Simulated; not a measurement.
Dimer: CH4 (SMILES C) (first 5 atoms) with C2H6 (SMILES CC); geometry from B3LYP-D3(BJ)/def2-TZVP.
(charge 0, multiplicity 1):
| atom | x (Å) | y (Å) | z (Å) |
|---|---|---|---|
| C | -0.0275 | 0.0229 | 0.1292 |
| H | -0.9849 | -0.4955 | 0.0926 |
| H | 0.2673 | 0.3115 | -0.8789 |
| H | -0.1193 | 0.9120 | 0.7509 |
| H | 0.7267 | -0.6383 | 0.5538 |
| C | -0.3961 | -0.6555 | 3.9321 |
| C | 0.4305 | 0.6268 | 3.9060 |
| H | 0.2008 | -1.5054 | 4.2697 |
| H | -0.7832 | -0.8972 | 2.9407 |
| H | -1.2496 | -0.5637 | 4.6070 |
| H | 0.8164 | 0.8711 | 4.8978 |
| H | -0.1658 | 1.4763 | 3.5663 |
| H | 1.2848 | 0.5349 | 3.2326 |

Monomers are frozen at their geometry in the pair; levels with a basis set take the counterpoise correction.

Correlated levels freeze the cores. CBS: X⁻³ extrapolation of the correlation energy, Hartree–Fock from the larger set.

The values were computed with Gaussian orbitals.

### Question
What is the computed interaction energy (HF/aug-cc-pVDZ)?

### Answer
0.6 kcal/mol
